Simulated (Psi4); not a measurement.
# B3LYP/aug-cc-pVDZ run of [P2H3]− (SMILES [PH-]P)

Aim: the vertical ionisation energy of [P2H3]− at B3LYP/aug-cc-pVDZ, from 2 runs. 

The results are computed with Psi4 1.11.

### 1 The structure to begin with

[P2H3]−: 5 atoms, total charge -1, spin state singlet. SMILES: `[PH-]P`. Geometry: relaxed at GFN2-xTB. This is one conformer, not always the lowest.

Bond lengths: P1–P2 2.086 Å, P1–H3 1.369 Å, P2–H4 1.401 Å, P2–H5 1.400 Å. Angles: P1–P2–H4 101.9°, P1–P2–H5 101.8°, P2–P1–H3 90.4°, H4–P2–H5 88.6°.

### 2 A single-point energy at B3LYP/aug-cc-pVDZ

run.py

```python
import psi4

psi4.set_memory('1600 MB')
psi4.set_num_threads(1)
psi4.set_output_file('h3p2.out', False)

geom = psi4.geometry("""
-1 1
P      0.790170    -1.109400     0.143810
P     -0.477530     0.546260     0.076070
H      0.279530    -1.462550     1.364400
H     -0.983870     0.470170    -1.228180
H      0.391690     1.555520    -0.356110
symmetry c1
""")

options = {'basis': 'aug-cc-pVDZ', 'puream': True, 'e_convergence': 1e-09, 'd_convergence': 1e-08, 'scf_type': 'pk', 'dft_radial_points': 99, 'dft_spherical_points': 590}
psi4.set_options(options)

energy_value, wavefunction = psi4.energy('b3lyp', return_wfn=True)
psi4.oeprop(wavefunction, 'MULLIKEN_CHARGES', 'MAYER_INDICES', 'LOWDIN_CHARGES')
print(f'b3lyp energy: {energy_value:.10f} Eh')
for k, v in sorted(psi4.core.scalar_variables().items()):
    print(f'{k:45s} {v:18.10f}')
```

Started as:

```bash
$ python run.py
```

h3p2.out:

```text
Psi4 1.11 release

   => Loading Basis Set <=

    Name: AUG-CC-PVDZ
    Role: ORBITAL
    Keyword: BASIS

         ---------------------------------------------------------
                                   SCF
                              RKS Reference
                        1 Threads,   1525 MiB Core
         ---------------------------------------------------------

  ==> Geometry <==

    Molecular point group: c1
    Full point group: C1

    Geometry (in Angstrom), charge = -1, multiplicity = 1:

       Center              X                  Y                   Z               Mass
    ------------   -----------------  -----------------  -----------------  -----------------
         P            0.645974272898    -0.849668458565     0.042397058321    30.973761998420
         P           -0.621725727102     0.805991541435    -0.025342941679    30.973761998420
         H            0.135334272898    -1.202818458565     1.262987058321     1.007825032230
         H           -1.128065727102     0.729901541435    -1.329592941679     1.007825032230
         H            0.247494272898     1.815251541435    -0.457522941679     1.007825032230

  Running in c1 symmetry.

  Rotational constants: A =      3.10028  B =      0.22711  C =      0.22238 [cm^-1]
  Rotational constants: A =  92944.13019  B =   6808.54965  C =   6666.92021 [MHz]
  Nuclear repulsion =   83.733879812467507

  Charge       = -1
  Multiplicity = 1
  Electrons    = 34
  Nalpha       = 17
  Nbeta        = 17

  ==> Algorithm <==

  SCF Algorithm Type is PK.
  DIIS enabled.
  MOM disabled.
  Fractional occupation disabled.
  Guess Type is SAD.
  Energy threshold   = 1.00e-09
  Density threshold  = 1.00e-08
  Integral threshold = 1.00e-12

  ==> Primary Basis <==

  Basis Set: AUG-CC-PVDZ
    Blend: AUG-CC-PVDZ
    Number of shells: 37
    Number of basis functions: 81
    Number of Cartesian functions: 85
    Spherical Harmonics?: true
    Max angular momentum: 2

  ==> DFT Potential <==

   => LibXC <=

    Version 7.1.2

   => Composite Functional: B3LYP <=

    B3LYP Hyb-GGA Exchange-Correlation Functional

    Deriv               =              1
    GGA                 =           TRUE
    Meta                =          FALSE

    Exchange Hybrid     =           TRUE
    MP2 Hybrid          =          FALSE

   => Exchange Functionals <=

    0.0800   Slater exchange
    0.7200         Becke 88

   => Exact (HF) Exchange <=

    0.2000               HF

   => Correlation Functionals <=

    0.1900   Vosko, Wilk & Nusair (VWN5_RPA)
    0.8100   Lee, Yang & Parr

   => LibXC Density Thresholds  <==

    XC_HYB_GGA_XC_B3LYP:  1.00E-15

   => Molecular Quadrature <=

    Radial Scheme          =       TREUTLER
    Pruning Scheme         =           NONE
    Nuclear Scheme         =       TREUTLER

    Blocking Scheme        =         OCTREE
    BS radius alpha        =              1
    Pruning alpha          =              1
    Radial Points          =             99
    Spherical Points       =            590
    Total Points           =         282909
    Total Blocks           =           2111
    Max Points             =            256
    Max Functions          =             81
    Weights Tolerance      =       1.00E-15

  ==> Integral Setup <==

  Using in-core PK algorithm.
   Calculation information:
      Number of atoms:                   5
      Number of AO shells:              37
      Number of primitives:            127
      Number of atomic orbitals:        85
      Number of basis functions:        81

      Integral cutoff                 1.00e-12
      Number of threads:                 1

  Performing in-core PK
  Using 11032362 doubles for integral storage.
  We computed 247453 shell quartets total.
  Whereas there are 247456 unique shell quartets.

  ==> DiskJK: Disk-Based J/K Matrices <==

    J tasked:                  Yes
    K tasked:                  Yes
    wK tasked:                  No
    Memory [MiB]:              490
    Schwarz Cutoff:          1E-12

  Cached 100.0% of DFT collocation blocks in 0.639 [GiB].

  Minimum eigenvalue in the overlap matrix is 3.3796280263E-04.
  Reciprocal condition number of the overlap matrix is 4.5120884781E-05.
    Using symmetric orthogonalization.

  ==> Pre-Iterations <==

  SCF Guess: Superposition of Atomic Densities via on-the-fly atomic UHF (no occupation information).

   -------------------------
    Irrep   Nso     Nmo
   -------------------------
     A         81      81
   -------------------------
    Total      81      81
   -------------------------

  ==> Iterations <==

                        Total Energy        Delta E     RMS |[F,P]|

   @RKS iter SAD:  -684.27499851228038   -6.84275e+02   0.00000e+00
   @RKS iter   1:  -684.36438663974343   -8.93881e-02   5.84594e-03 ADIIS/DIIS
   @RKS iter   2:  -683.54164717210199    8.22739e-01   1.03174e-02 ADIIS/DIIS
   @RKS iter   3:  -684.51829359162525   -9.76646e-01   2.37696e-03 ADIIS/DIIS
   @RKS iter   4:  -684.55130605406487   -3.30125e-02   9.30953e-04 ADIIS/DIIS
   @RKS iter   5:  -684.55620278689685   -4.89673e-03   2.89478e-04 ADIIS/DIIS
   @RKS iter   6:  -684.55662386599397   -4.21079e-04   7.07150e-05 DIIS
   @RKS iter   7:  -684.55664862357378   -2.47576e-05   2.24183e-05 DIIS
   @RKS iter   8:  -684.55665143918259   -2.81561e-06   5.19798e-06 DIIS
   @RKS iter   9:  -684.55665157517922   -1.35997e-07   1.40796e-06 DIIS
   @RKS iter  10:  -684.55665158775867   -1.25794e-08   3.76682e-07 DIIS
   @RKS iter  11:  -684.55665158861984   -8.61178e-10   4.03446e-08 DIIS
   @RKS iter  12:  -684.55665158863110   -1.12550e-11   5.68405e-09 DIIS
  Energy and wave function converged.

  ==> Post-Iterations <==

   Electrons on quadrature grid:
      Ntotal   =   34.0000010559 ; deviation = 1.056e-06

    Orbital Energies [Eh]
    ---------------------

    Doubly Occupied:

       1A    -76.894156     2A    -76.834202     3A     -6.363690
       4A     -6.307065     5A     -4.525708     6A     -4.524974
       7A     -4.521790     8A     -4.470279     9A     -4.467607
      10A     -4.463829    11A     -0.481431    12A     -0.351978
      13A     -0.196294    14A     -0.145673    15A     -0.132536
      16A     -0.038452    17A      0.013160

    Virtual:

      18A      0.114062    19A      0.129829    20A      0.144516
      21A      0.152381    22A      0.181672    23A      0.183307
      24A      0.193779    25A      0.203198    26A      0.206038
      27A      0.237545    28A      0.253379    29A      0.254060
      30A      0.270502    31A      0.293498    32A      0.337346
      33A      0.349848    34A      0.351143    35A      0.382832
      36A      0.402667    37A      0.433191    38A      0.444131
      39A      0.472012    40A      0.504654    41A      0.506993
      42A      0.531607    43A      0.541101    44A      0.547464
      45A      0.559884    46A      0.566826    47A      0.596686
      48A      0.600946    49A      0.624932    50A      0.626496
      51A      0.651207    52A      0.788556    53A      0.791163
      54A      0.806025    55A      0.831320    56A      0.861333
      57A      0.879756    58A      0.890229    59A      0.927136
      60A      0.927627    61A      0.997930    62A      1.000046
      63A      1.026098    64A      1.034421    65A      1.086786
      66A      1.096803    67A      1.111170    68A      1.233036
      69A      1.234604    70A      1.299926    71A      1.401939
      72A      1.607485    73A      1.759512    74A      1.833584
      75A      1.883211    76A      1.920820    77A      1.947056
      78A      1.974508    79A      2.240201    80A      2.277563
      81A      2.285152

    Final Occupation by Irrep:
              A
    DOCC [    17 ]
    NA   [    17 ]
    NB   [    17 ]

  @RKS Final Energy:  -684.55665158863110

   => Energetics <=

    Nuclear Repulsion Energy =             83.7338798124675066
    One-Electron Energy =               -1119.7222944745499262
    Two-Electron Energy =                 389.9864514157982285
    DFT Exchange-Correlation Energy =     -38.5546883423467861
    Empirical Dispersion Energy =           0.0000000000000000
    VV10 Nonlocal Energy =                  0.0000000000000000
    Total Energy =                       -684.5566515886310981

Computation Completed

Properties will be evaluated at   0.000000,   0.000000,   0.000000 [a0]

Properties computed using the SCF density matrix

 Multipole Moments:

 ------------------------------------------------------------------------------------
     Multipole            Electronic (a.u.)      Nuclear  (a.u.)        Total (a.u.)
 ------------------------------------------------------------------------------------

 L = 1.  Multiply by 2.5417464519 to convert [e a0] to [Debye]
 Dipole X            :          0.2719031           -0.7209475           -0.4490444
 Dipole Y            :         -0.6207770            1.2985836            0.6778066
 Dipole Z            :          0.3682880           -0.5070458           -0.1387578
 Magnitude           :                                                    0.8248129

 ------------------------------------------------------------------------------------

	total time  =          9 seconds =       0.15 minutes

Properties will be evaluated at   0.000000,   0.000000,   0.000000 [a0]
OEProp: No title given, name of density matrix used for the following properties is 'SCF density'
  Mulliken Charges: (a.u.)
   Center  Symbol    Alpha    Beta     Spin     Total
       1     P     7.94882  7.94882  0.00000 -0.89764
       2     P     7.87576  7.87576  0.00000 -0.75151
       3     H     0.36834  0.36834  0.00000  0.26331
       4     H     0.40348  0.40348  0.00000  0.19304
       5     H     0.40360  0.40360  0.00000  0.19281

   Total alpha = 17.00000, Total beta = 17.00000, Total charge = -1.00000

  Lowdin Charges: (a.u.)
   Center  Symbol    Alpha    Beta     Spin     Total
       1     P     7.56058  7.56058  0.00000 -0.12116
       2     P     7.42748  7.42748  0.00000  0.14503
       3     H     0.71607  0.71607  0.00000 -0.43213
       4     H     0.64790  0.64790  0.00000 -0.29580
       5     H     0.64797  0.64797  0.00000 -0.29594

  Total alpha = 17.00000, Total beta = 17.00000, Total charge = -1.00000

  Mayer Bond Indices:

  Irrep: 1 Size: 5 x 5

                 1                   2                   3                   4                   5

    1     0.00000000000000     1.29498727550794     0.78864336517373    -0.02779074215374    -0.02786490135142
    2     1.29498727550794     0.00000000000000    -0.01422235844443     0.86639590849483     0.86754273415619
    3     0.78864336517373    -0.01422235844443     0.00000000000000     0.01548274295881     0.01547291438910
    4    -0.02779074215374     0.86639590849483     0.01548274295881     0.00000000000000     0.05613699452026
    5    -0.02786490135142     0.86754273415619     0.01547291438910     0.05613699452026     0.00000000000000

  Atomic Valences:

 #  #
 Irrep: 1
      1:    2.027974997176510
      2:    3.014703559714532
      3:    0.805376664077206
      4:    0.910224903820158
      5:    0.911287741714126
```

On the terminal:

```text
b3lyp energy: -684.5566515886 Eh
CURRENT ENERGY                                   -684.5566515886
CURRENT REFERENCE ENERGY                         -684.5566515886
DD SOLVATION ENERGY                                 0.0000000000
DFT FUNCTIONAL TOTAL ENERGY                      -684.5566515886
DFT TOTAL ENERGY                                 -684.5566515886
DFT VV10 ENERGY                                     0.0000000000
DFT XC ENERGY                                     -38.5546883423
GRID ELECTRONS ALPHA                               17.0000005280
GRID ELECTRONS BETA                                17.0000005280
GRID ELECTRONS TOTAL                               34.0000010559
NUCLEAR REPULSION ENERGY                           83.7338798125
ONE-ELECTRON ENERGY                             -1119.7222944745
PCM POLARIZATION ENERGY                             0.0000000000
PE ENERGY                                           0.0000000000
SCF ITERATION ENERGY                             -684.5566515886
SCF ITERATIONS                                     12.0000000000
SCF TOTAL ENERGY                                 -684.5566515886
TWO-ELECTRON ENERGY                               389.9864514158
XC GRID RADIAL POINTS                              99.0000000000
XC GRID SPHERICAL POINTS                          590.0000000000
XC GRID TOTAL POINTS                           282909.0000000000
```

It took 9.6 s on 1 thread of Intel Xeon 6975P-C (Granite Rapids), shared host; peak memory 1 GiB.

[end of part 1 of 2]
